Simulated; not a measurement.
Molecular dynamics of C2H7B

Input file:

```yaml
crystal:
  periodic: [false, false, false]
  atoms:
    - { symbol: B, position_ang: [-0.000312, -0.078599, -0.075005] }
    - { symbol: H, position_ang: [-0.004733, -0.261555, 1.126309] }
    - { symbol: C, position_ang: [1.387724, 0.068311, -0.792355] }
    - { symbol: H, position_ang: [1.826925, -0.95264, -0.835659] }
    - { symbol: H, position_ang: [1.345812, 0.444572, -1.829011] }
    - { symbol: H, position_ang: [2.117352, 0.661739, -0.212038] }
    - { symbol: C, position_ang: [-1.384942, -0.013318, -0.811415] }
    - { symbol: H, position_ang: [-2.093133, -0.785963, -0.459167] }
    - { symbol: H, position_ang: [-1.857087, 0.950093, -0.519354] }
    - { symbol: H, position_ang: [-1.337607, -0.032741, -1.913805] }
basis:
  gaussian: { orbitals: "6-31G*" }
hamiltonian:
  xc: pbe
  dispersion: d4
md:
  timestep: 1.0
  n_steps: 250
  ensemble: nvt_langevin
  temperature: 700.0
  initial_velocities: maxwell_boltzmann
  seed: 109699
  friction: 0.005
```

Run as:

```bash
$ dft run input.yaml --threads 1 --pin off --max-ram 2048MiB --backend cpu --events-out ev --progress --plain --runs-dir out
```

It starts from a relaxed structure.

Output, in part (step lines, the closing report, with atoms numbered from 0):

```
md step     0: t =     0.00 fs  T =   630.0 K  F+E_penalty+E_count = -2859.92228651 eV  E_kin = 0.814338 eV  (25 SCF iters)
[... lines left out ...]
Total energy: -2859.35004700 eV, -105.0791760901 hartree
Atom 0 at     0.427484     1.776742    -0.678060 Å, force     0.134866    -2.634266     0.602549 eV/Å
Atom 1 at     0.409240     2.761393    -0.000839 Å, force     0.102015     0.488038    -0.093297 eV/Å
Atom 2 at     1.889418     1.168408    -1.039388 Å, force     0.141926     0.429211    -2.105828 eV/Å
Atom 3 at     2.043106     1.949351    -1.897171 Å, force     0.255217    -0.527625     0.836652 eV/Å
Atom 4 at     2.692946     1.387667    -0.319382 Å, force    -0.068355     0.292756     0.092348 eV/Å
Atom 5 at     2.238599     0.188505    -1.602427 Å, force    -1.461715     1.285737     1.161861 eV/Å
Atom 6 at    -0.958412     1.021111    -1.038271 Å, force     1.664845     1.412104    -1.455128 eV/Å
Atom 7 at    -0.753841     0.087105    -1.545557 Å, force     0.017101    -0.618828    -0.365563 eV/Å
Atom 8 at    -1.672043     0.836060    -0.270628 Å, force    -0.676618     0.042556     1.275402 eV/Å
Atom 9 at    -1.473852     1.690978    -1.766917 Å, force    -0.109281    -0.169681     0.051003 eV/Å
Dipole moment:     0.014198     0.001779    -0.113973 e Å
```

The steps, from the saved trajectory:

```csv
time (fs),T (K),potential energy less start (eV)
0,630,0.000
8,210,0.523
16,459,0.239
24,386,0.264
32,326,0.307
40,367,0.418
48,439,0.308
56,435,0.321
64,314,0.530
72,411,0.298
80,400,0.369
88,488,0.311
96,390,0.445
104,502,0.333
112,452,0.430
120,501,0.311
128,505,0.343
136,393,0.584
144,614,0.360
152,590,0.480
160,668,0.538
168,775,0.399
176,615,0.506
184,701,0.525
192,845,0.404
200,705,0.555
208,755,0.521
216,763,0.589
224,798,0.482
232,433,0.815
240,813,0.379
248,607,0.641
```

The run went to its last step. A run of 0.25 ps of so small a system gives no equilibrium averages.

The same pairs are bonded in the first frame and the last. Pairs count as bonded within 1.25 times the sum of covalent radii (0.12 Å more for H–H).

Last frame:

```xyz
10
Properties=species:S:1:pos:R:3
B 0.427 1.777 -0.678
H 0.409 2.761 -0.001
C 1.889 1.168 -1.039
H 2.043 1.949 -1.897
H 2.693 1.388 -0.319
H 2.239 0.189 -1.602
C -0.958 1.021 -1.038
H -0.754 0.087 -1.546
H -1.672 0.836 -0.271
H -1.474 1.691 -1.767
```

Time of the run: 5 min on 1 thread of Arm Neoverse V2, on a shared host, peak memory 0.11 GiB.
